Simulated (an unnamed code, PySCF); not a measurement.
This PySCF input computes a PBE0/def2-TZVPD energy:

```python
from pyscf import gto, scf, dft

mol = gto.M(
    atom='''
    C    -0.00677442    1.13492425    0.30903550
    C     0.00621328   -1.13287317    0.31648329
    C     0.74276151    0.00321406   -0.31659517
    C    -0.74219232   -0.00529457   -0.31789940
    H    -0.00831064    1.23676748    1.39372236
    H    -0.01170322    2.07740938   -0.22784986
    H     0.00580282   -1.22760088    1.40181571
    H     0.01209977   -2.07885887   -0.21420004
    H     1.42548386    0.00439170   -1.14856569
    H    -1.42342090   -0.01193223   -1.15106786
    ''',
    basis='def2-tzvpd',
    charge=0,
    spin=0,
    verbose=4,
)

mf = dft.RKS(mol, xc='pbe0').density_fit(auxbasis='def2-universal-jkfit')
mf.grids.level = 3
mf.conv_tol = 1e-9
mf.max_cycle = 100
mf.max_memory = 1500
mf.kernel()
if not mf.converged:
    mf = mf.newton()
    mf.kernel(mf.make_rdm1())
mf.analyze()
```

### Question
Write an input for the same energy in the unnamed code and say what it gives.

### Answer

Unnamed-code input:
```yaml
crystal:
  periodic: [false, false, false]
  atoms:
    - {symbol: C, position_ang: [-0.00677442, 1.13492425, 0.30903550]}
    - {symbol: C, position_ang: [0.00621328, -1.13287317, 0.31648329]}
    - {symbol: C, position_ang: [0.74276151, 0.00321406, -0.31659517]}
    - {symbol: C, position_ang: [-0.74219232, -0.00529457, -0.31789940]}
    - {symbol: H, position_ang: [-0.00831064, 1.23676748, 1.39372236]}
    - {symbol: H, position_ang: [-0.01170322, 2.07740938, -0.22784986]}
    - {symbol: H, position_ang: [0.00580282, -1.22760088, 1.40181571]}
    - {symbol: H, position_ang: [0.01209977, -2.07885887, -0.21420004]}
    - {symbol: H, position_ang: [1.42548386, 0.00439170, -1.14856569]}
    - {symbol: H, position_ang: [-1.42342090, -0.01193223, -1.15106786]}
basis:
  gaussian:
    orbitals: def2-TZVPD
hamiltonian:
  xc: {name: PBE0}
output: {forces: true}
```
It gives -155.81690 Eh, and PySCF -155.81697 Eh, a difference of 0.07 mEh, from the treatment of integrals and grids.
